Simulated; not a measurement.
Species: C₃H₅, net charge 0, doublet state. SMILES: [CH]1CC1
Structure (B3LYP-D3(BJ)/def2-TZVP minimum search):
```xyz
8

C      0.0011     0.8829    -0.0327
C      0.7658    -0.3607     0.0513
C     -0.7666    -0.3587     0.0522
H      0.0017     1.6893    -0.7486
H      1.2944    -0.7185    -0.8271
H      1.2504    -0.6199     0.9873
H     -1.2508    -0.6168     0.9889
H     -1.2972    -0.7153    -0.8255
```
Charge 0, spin multiplicity 2.

Wanted: atomisation energy, in kcal/mol. Conventions: spin-orbit terms left out; valence correlation only; open shells spin-unrestricted; non-relativistic; no dispersion term unless named; 6-31G* and kin with 6d, 5d where marked; atomisation electronic, to ground-state atoms. CBS(X,Y): correlation extrapolated as X^-3; Hartree-Fock from the larger set. [CCSD(T)-MP2]/basis is that difference in the basis named. First-principles rows: single points at B3LYP-D3(BJ) geometries.

| species | coefficient | E at B3LYP/6-31G*, Eh | E at wB97M-V/def2-TZVPD, Eh |
|---|---|---|---|
| [CH]1CC1 | -1 | -117.21328 | -117.18733 |
| C atom | +3 | -37.84628 | -37.84643 |
| H atom | +5 | -0.50027 | -0.49411 |

Coupled cluster is a level with limits of its own, used here on species with T1 under 0.025 (0.045 for open shells) and stable references: RI-MP2/CBS(cc-pVTZ,cc-pVQZ)+[CCSD(T)-MP2]/cc-pVTZ. Value to compare with, RI-MP2/CBS(cc-pVTZ,cc-pVQZ)+[CCSD(T)-MP2]/cc-pVTZ: 735.4 kcal/mol. 1 Eh = 627.5095 kcal/mol.

### Question
Compute it at each level from the table, and compare with RI-MP2/CBS(cc-pVTZ,cc-pVQZ)+[CCSD(T)-MP2]/cc-pVTZ.

### Answer

- B3LYP/6-31G*: the sum of coefficient times E is 1.17309 Eh, or 736.13 kcal/mol. Result: 736.1 kcal/mol. Its difference against RI-MP2/CBS(cc-pVTZ,cc-pVQZ)+[CCSD(T)-MP2]/cc-pVTZ is 0.7 kcal/mol.
- wB97M-V/def2-TZVPD: the sum of coefficient times E is 1.17749 Eh, or 738.89 kcal/mol. Result: 738.9 kcal/mol. Its difference against RI-MP2/CBS(cc-pVTZ,cc-pVQZ)+[CCSD(T)-MP2]/cc-pVTZ is 3.5 kcal/mol.
